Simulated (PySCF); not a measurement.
Dipole moment of molecules with a metal or metalloid centre, at PBE and at PBE0.

Values in D, from PySCF. Where two bases are given, the first is that of PBE. PBE0 is a level with its own limits.

```tsv
system	basis	PBE	PBE0	PBE − PBE0
Si(F)2(GeH3)(OH) singlet	def2-TZVP	1.03	1.07	-0.04
Ga2(mu-OMe)2(H)4 singlet	def2-TZVP	0.31	0.31	0.00
B(Br)3 singlet	def2-TZVP	0.00	0.00	0.00
Al(Me)(Vi)2 singlet	def2-TZVP	0.06	0.07	-0.01
B(Me)(OMe)(nPr) singlet	def2-SVP	1.79	1.82	-0.03
Ga(F)2(Br) singlet	def2-TZVP	1.31	1.37	-0.06
Ge(CF3)3(Cl) singlet	def2-TZVP	0.05	0.20	-0.15
B(F)(Cl)(Et) singlet	def2-TZVP	1.57	1.66	-0.09
Cd(H)(Me) singlet	def2-TZVP	0.49	0.44	0.05
Si(CCH)(H)(OH)2 singlet	def2-TZVP	2.72	2.84	-0.12
F[SiH](F)O[SiH2]O[SiH3] singlet	def2-TZVP	1.27	1.38	-0.11
Be(H)(SiH3) singlet	def2-TZVP	0.30	0.38	-0.08
B(H)(OH)(nPr) singlet	def2-TZVP	1.12	1.15	-0.03
Bi(Cl)2(OH) singlet	def2-TZVP	2.59	2.79	-0.20
Y(Cl)3 singlet	def2-TZVP	0.03	0.03	0.00
Cl[SiH2]N[Si](Cl)(Cl)Cl singlet	def2-TZVP	1.64	1.73	-0.09
Al(F)(Cl)(Et) singlet	def2-TZVP	2.32	2.37	-0.05
Al(Et)(OMe)(NH2) singlet	def2-TZVP	0.74	0.74	0.00
In(H)2(OSiMe3) singlet	def2-SVP	1.10	1.29	-0.19
Te(Cl)2 singlet	def2-TZVP	1.90	2.05	-0.15
Si(Cl)4 singlet	def2-TZVP	0.00	0.00	0.00
Se(Cl)4 singlet	def2-TZVP	0.22	0.32	-0.10
Al2(mu-NH2)2(H)4 singlet	def2-TZVP	0.00	0.00	0.00
Si(H)(Me)(Et)(NH2) singlet	def2-TZVP	1.24	1.25	-0.01
```

The mean difference from PBE0 is -0.06 D (median -0.04) and the mean absolute one 0.06 D (median 0.05); PBE lies above in 1 and below in 23 of 24 cases. It is closest for Si(Cl)4 singlet (0.00), B(Br)3 singlet (0.00), Al2(mu-NH2)2(H)4 singlet (0.00) and furthest off for Bi(Cl)2(OH) singlet (-0.20), In(H)2(OSiMe3) singlet (-0.19), Te(Cl)2 singlet (-0.15).
